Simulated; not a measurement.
The input, for the program:

```yaml
crystal:
  periodic: [false, false, false]
  atoms:
    - {symbol: As, position_ang: [0.000000, 0.000000, 0.000000]}
    - {symbol: Na, position_ang: [0.000000, 0.000000, 4.406000]}
basis:
  gaussian: {orbitals: cc-pVDZ}
magnetization: {spin_polarized: false, initial_magnetization: 2}
correlation: {method: fci, electrons: outside_noble_gas}
```

```sh
$ dft run in.yaml --threads 1 --pin off --events-out ev --progress --plain --max-ram 2393MiB
```

Output:

```
830 factors; integrals over basis functions are off by at most 1.4e-7 eV
mean field evaluation 1: about -65197.0063 eV, gradient 7.4e0 eV
mean field evaluation 2: about -65197.0066 eV, gradient 7.4e0 eV
mean field evaluation 4: about -65197.2747 eV, gradient 4.2e0 eV
mean field evaluation 8: about -65197.2749 eV, gradient 4.2e0 eV
mean field evaluation 16: about -65197.6305 eV, gradient 8.2e-7 eV
mean field evaluation 32: about -65196.8764 eV, gradient 2.5e-1 eV
mean field evaluation 64: about -65197.6331 eV, gradient 9.2e-2 eV
mean field evaluation 96: about -65196.7650 eV, gradient 1.9e0 eV
mean field evaluation 128: about -65197.5764 eV, gradient 1.0e0 eV
mean field -65197.63047480 eV, -2395.9687274077 hartree, gradient 9.4e-7 eV, S^2 2.000000; 11 other end points of the search recorded, 0 dependent functions left out
determinant -65197.63047480 eV, -2395.9687274077 hartree, with singles and doubles -65200.96016624 eV, -2396.0910913113 hartree
determinant -65196.87801874 eV, -2395.9410751575 hartree, with singles and doubles -65199.37453820 eV, -2396.0328205554 hartree
determinant -65196.59684103 eV, -2395.9307420674 hartree, with singles and doubles -65198.99148213 eV, -2396.0187435046 hartree
unrestricted determinant -65199.05122149 eV, -2396.0209388854 hartree, S^2 2.9480
19 core orbitals not correlated: weight in the atoms' cores, before any rotation towards them, 1.000 or more for the frozen orbitals, at most 0.000 for the correlated occupied ones
reference -65197.63047480 eV, -2395.9687274077 hartree; 4, 2 occupied and 22, 24 virtual orbitals, 830 factors
state -65201.05626092 eV, -2396.0946227254 hartree
Total energy: -65201.05626092 eV, -2396.0946227254 hartree
```

Natural occupations: 1.9525 1.3999 0.9926 0.9926 0.5886 0.0107 0.0101 0.0101 0.0099 0.0099 0.0058 0.0050 0.0050 0.0048 0.0010 0.0005 0.0005 0.0002 0.0000 0.0000 0.0000 0.0000 0.0000 0.0000.

Ran on 1 thread of AMD EPYC 7B13, shared host: 21 s wall, 0.31 GiB peak host memory.
